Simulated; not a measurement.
Pulling on the Si1–Si2 bond in Si2H6 (SMILES [SiH3][SiH3]) (multiplicity 1 held, fragments rigid). Energies count from the point at 2.344 Å.
Geometry at that point (charge 0, multiplicity 1):
```json
[
 {"atom": "Si", "x (Å)": "-1.1682", "y (Å)": "0.0953", "z (Å)": "-0.0150"},
 {"atom": "Si", "x (Å)": "1.1682", "y (Å)": "-0.0953", "z (Å)": "0.0150"},
 {"atom": "H", "x (Å)": "-1.7482", "y (Å)": "-0.8430", "z (Å)": "-1.0066"},
 {"atom": "H", "x (Å)": "-1.5671", "y (Å)": "1.4766", "z (Å)": "-0.3797"},
 {"atom": "H", "x (Å)": "-1.7275", "y (Å)": "-0.2222", "z (Å)": "1.3216"},
 {"atom": "H", "x (Å)": "1.5671", "y (Å)": "-1.4766", "z (Å)": "0.3797"},
 {"atom": "H", "x (Å)": "1.7482", "y (Å)": "0.8430", "z (Å)": "1.0066"},
 {"atom": "H", "x (Å)": "1.7275", "y (Å)": "0.2222", "z (Å)": "-1.3216"}
]
```

R- and RO- levels are restricted; in cc, def2 and unpolarised 6-31G sets they are followed outwards from rest. Unrestricted levels (U-) break spin symmetry where that is lower. Active spaces are followed from a long bond inwards. Curves can end on different states.

Cores are frozen in the correlated methods.

The values were computed with an electronic-structure code. Each number belongs to the level named beside it.

Energies in kcal/mol.

```csv
R (Å),U-HF/cc-pV(D+d)Z,R-SCS-MP2/cc-pV(D+d)Z,"CASSCF(2,2)/cc-pV(D+d)Z","SC-NEVPT2 on CASSCF(2,2)/cc-pV(D+d)Z","FIC-MRCISD+Q on CASSCF(2,2)/cc-pV(D+d)Z"
1.875,58.5,56.0,59.3,55.0,55.6
2.110,11.5,10.8,12.7,10.4,10.7
2.344,0.0,0.0,0.0,0.0,0.0
2.579,4.6,4.7,2.6,4.0,4.6
2.813,16.0,15.8,11.6,14.1,15.2
3.165,36.9,35.6,27.9,31.9,33.4
3.516,49.3,53.9,42.2,47.3,49.0
4.103,55.6,76.8,56.9,63.3,64.8
4.689,57.0,89.2,62.5,69.5,70.9
5.392,57.4,91.8,64.2,71.4,72.8
6.330,57.5,81.2,64.6,71.9,73.2
7.502,57.5,59.1,64.6,71.9,73.3
```

Doubts at one or more of the structures used: a spin-contaminated determinant (U-HF/cc-pV(D+d)Z); a restricted determinant that unrestricted orbitals would lower (R-SCS-MP2/cc-pV(D+d)Z).
